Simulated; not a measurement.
# C4H10OS (diethyl sulfoxide): wB97M-V/6-31G(d) (spherical functions)

Aim: the energy change on altering one bond length of C4H10OS (diethyl sulfoxide) at wB97M-V/6-31G* (spherical functions), from 2 runs. 

Program for the calculation: unnamed code.

55 further runs of the same task are left out: 55 set aside as unsound or not needed. Runs told in other sessions of the task aren't counted.

## Step 1: Starting point

C4H10OS: 16 atoms, total charge 0, spin state singlet. SMILES: `CCS(=O)CC`. The coordinates come from a PBE0-D4/def2-TZVP relaxation. This is one conformer, not always the lowest.

Bond lengths: C1–C2 1.513 Å, C2–S3 1.817 Å, S3–O4 1.486 Å, S3–C5 1.810 Å, C5–C6 1.515 Å, C1–H7 1.092 Å, C1–H8 1.091 Å, C1–H9 1.092 Å, C2–H10 1.093 Å, C2–H11 1.094 Å, C5–H12 1.094 Å, C5–H13 1.092 Å, C6–H14 1.092 Å, C6–H15 1.092 Å, C6–H16 1.091 Å. Some angles: C1–C2–S3 113.8°, C2–S3–O4 107.0°, C2–S3–C5 98.3°, O4–S3–C5 106.7°, S3–C5–C6 109.2°, C1–C2–H10 110.9°, C1–C2–H11 113.6°, S3–C2–H10 103.3°, S3–C2–H11 106.9°, C2–C1–H7 110.2°.

## Step 2: A single-point energy at wB97M-V/6-31G(d) (spherical functions)

Input file job.yaml:

```yaml
crystal:
  periodic: [false, false, false]
  atoms:
    - {symbol: C, position_ang: [-0.123020, 0.241500, 2.156020]}
    - {symbol: C, position_ang: [0.469190, -0.914860, 1.380160]}
    - {symbol: S, position_ang: [-0.259830, -1.142400, -0.268340]}
    - {symbol: O, position_ang: [-1.728310, -0.972440, -0.119940]}
    - {symbol: C, position_ang: [0.362620, 0.371380, -1.040950]}
    - {symbol: C, position_ang: [-0.193760, 0.479470, -2.445930]}
    - {symbol: H, position_ang: [0.152180, 0.168120, 3.210080]}
    - {symbol: H, position_ang: [0.227550, 1.207140, 1.789040]}
    - {symbol: H, position_ang: [-1.212030, 0.218420, 2.081640]}
    - {symbol: H, position_ang: [0.263620, -1.865280, 1.879430]}
    - {symbol: H, position_ang: [1.551920, -0.842030, 1.242500]}
    - {symbol: H, position_ang: [1.454880, 0.306550, -1.032990]}
    - {symbol: H, position_ang: [0.046800, 1.214980, -0.423520]}
    - {symbol: H, position_ang: [0.137910, 1.406740, -2.917150]}
    - {symbol: H, position_ang: [0.134950, -0.355450, -3.069080]}
    - {symbol: H, position_ang: [-1.284680, 0.478150, -2.420960]}
basis:
  gaussian:
    orbitals: 6-31G_st_-spherical.json
hamiltonian:
  xc: {name: wB97M-V}
accuracy: high
output: {orbitals: {seedname: orbitals}}
```

The basis set 6-31G* is read from a file made from the Basis Set Exchange's data (not shown).

The run is started by

```sh
$ dft run job.yaml --threads 1 --pin off --max-ram 3480MiB --events-out events.jsonl --progress --plain --runs-dir runs
```

Output:

```text
Warning: RAYON_NUM_THREADS=1 ignored (pool sized by the plan → 1); use --threads N
Functional definition: wB97M-V
  name "wB97M-V"
  parameter omega = 0.3/bohr
  parameter cx = 0.15
  parameter cx01 = 1.007
  parameter cx10 = 0.259
  parameter css00 = 0.443
  parameter css04 = -1.437
  parameter css10 = -4.535
  parameter css20 = -3.390
  parameter css43 = 4.278
  parameter cos00 = 1.000
  parameter cos10 = 1.358
  parameter cos20 = 2.924
  parameter cos21 = -8.812
  parameter cos60 = -1.390
  parameter cos61 = 9.142
  parameter b = 6.0
  parameter c = 0.01
  gx(w, u) = 1 - cx + cx01*u + cx10*w
  gss(w, u) = css00 + css04*u^4 + css10*w + css20*w^2 + css43*w^4*u^3
  gos(w, u) = cos00 + cos10*w + (cos20 + cos21*u)*w^2 + (cos60 + cos61*u)*w^6
  exchange = spin_sum(e_x_unif_sr(omega)*gx(b97_w, b97_u_x)) + cx*exact_x_sr(omega) + exact_x_lr(omega)
  correlation = spin_sum(e_c_pw_mod_same_spin*gss(b97_w, b97_u_same))
      + integral(e_c_pw_mod_opposite_spin*gos(b97_w_opposite, b97_u_opposite)) + vv10(b, c)
2736 factors; integrals over basis functions are off by at most 9.3e-9 eV
455 factors; integrals over basis functions are off by at most 2.0e-9 eV
mean field evaluation 1: about -17181.1958 eV, gradient 5.7e1 eV
mean field evaluation 2: about -17179.2915 eV, gradient 6.8e1 eV
mean field evaluation 4: about -17187.7067 eV, gradient 2.1e0 eV
mean field evaluation 8: about -17188.0074 eV, gradient 1.4e-1 eV
mean field evaluation 16: about -17188.0075 eV, gradient 1.7e-4 eV
mean field -17188.00750498 eV, -631.6476253581 hartree, gradient 9.3e-8 eV, S^2 0.000000; 0 other end points of the search recorded, 0 dependent functions left out
reference -17188.00750882 eV, -631.6476254991 hartree; 29, 29 occupied and 79, 79 virtual orbitals, 2736 factors
Total energy: -17188.00750882 eV, -631.6476254991 hartree
```

Run time: 61 s. Hardware: 1 thread of Intel Xeon 6975P-C (Granite Rapids), shared host; peak memory 0.91 GiB.

## Step 3: The distorted shape at the same level

Input file molecule.yaml:

```yaml
crystal:
  periodic: [false, false, false]
  atoms:
    - {symbol: C, position_ang: [-0.260622, 0.278190, 1.628983]}
    - {symbol: C, position_ang: [0.331588, -0.878170, 0.853123]}
    - {symbol: S, position_ang: [-0.397432, -1.105710, -0.795377]}
    - {symbol: O, position_ang: [-1.865912, -0.935750, -0.646977]}
    - {symbol: C, position_ang: [0.225018, 0.408070, -1.567987]}
    - {symbol: C, position_ang: [-0.331362, 0.516160, -2.972967]}
    - {symbol: H, position_ang: [0.152180, 0.168120, 3.210080]}
    - {symbol: H, position_ang: [0.089948, 1.243830, 1.262003]}
    - {symbol: H, position_ang: [-1.349632, 0.255110, 1.554603]}
    - {symbol: H, position_ang: [0.126018, -1.828590, 1.352393]}
    - {symbol: H, position_ang: [1.414318, -0.805340, 0.715463]}
    - {symbol: H, position_ang: [1.317278, 0.343240, -1.560027]}
    - {symbol: H, position_ang: [-0.090802, 1.251670, -0.950557]}
    - {symbol: H, position_ang: [0.000308, 1.443430, -3.444187]}
    - {symbol: H, position_ang: [-0.002652, -0.318760, -3.596117]}
    - {symbol: H, position_ang: [-1.422282, 0.514840, -2.947997]}
basis:
  gaussian:
    orbitals: 6-31G_st_-spherical.json
magnetization:
  spin_polarized: false
  initial_magnetization: 0
hamiltonian:
  xc: {name: wB97M-V}
accuracy: high
output: {orbitals: {seedname: orbitals}}
```

The basis set 6-31G* is read from a file made from the Basis Set Exchange's data (not shown).

The run is started by

```sh
$ dft run molecule.yaml --threads 1 --pin off --max-ram 3480MiB --events-out events.jsonl --progress --plain --runs-dir runs
```

Output, shortened:

```text
Warning: RAYON_NUM_THREADS=1 ignored (pool sized by the plan → 1); use --threads N
[... 2 set-up lines as earlier in the session ...]
[...]
  gx(w, u) = 1 - cx + cx01*u + cx10*w
  gss(w, u) = css00 + css04*u^4 + css10*w + css20*w^2 + css43*w^4*u^3
  gos(w, u) = cos00 + cos10*w + (cos20 + cos21*u)*w^2 + (cos60 + cos61*u)*w^6
[...]
      + integral(e_c_pw_mod_opposite_spin*gos(b97_w_opposite, b97_u_opposite)) + vv10(b, c)
2736 factors; integrals over basis functions are off by at most 1.2e-8 eV
463 factors; integrals over basis functions are off by at most 2.0e-9 eV
[...]
mean field -17185.93696296 eV, -631.5715343424 hartree, gradient 4.0e-8 eV, S^2 0.000000; 0 other end points of the search recorded, 0 dependent functions left out
reference -17185.93696691 eV, -631.5715344876 hartree; 29, 29 occupied and 79, 79 virtual orbitals, 2736 factors
Total energy: -17185.93696691 eV, -631.5715344876 hartree
```

Wall time 64 s (1 thread of Intel Xeon 6975P-C (Granite Rapids), shared host); peak memory 0.92 GiB.

## Step 4: Results

Level: wB97M-V/6-31G* (spherical functions).

```
                                                         quantity          value
                                        first shape: total energy  -631.64763 Eh
                                         first shape: HOMO energy       -8.42 eV
                                         first shape: LUMO energy        3.73 eV
                                       first shape: HOMO–LUMO gap       12.14 eV
                                    distorted shape: total energy  -631.57153 Eh
                                     distorted shape: HOMO energy       -8.54 eV
                                     distorted shape: LUMO energy        1.93 eV
                                   distorted shape: HOMO–LUMO gap       10.47 eV
energy change with the C1–H7 bond stretched from 1.092 to 1.638 Å       2.071 eV
```

In words: With the C1–H7 bond stretched from 1.092 to 1.638 Å the energy rises by 2.07 eV (200 kJ/mol). The first shape isn't relaxed at this level, so the change isn't measured from a minimum.
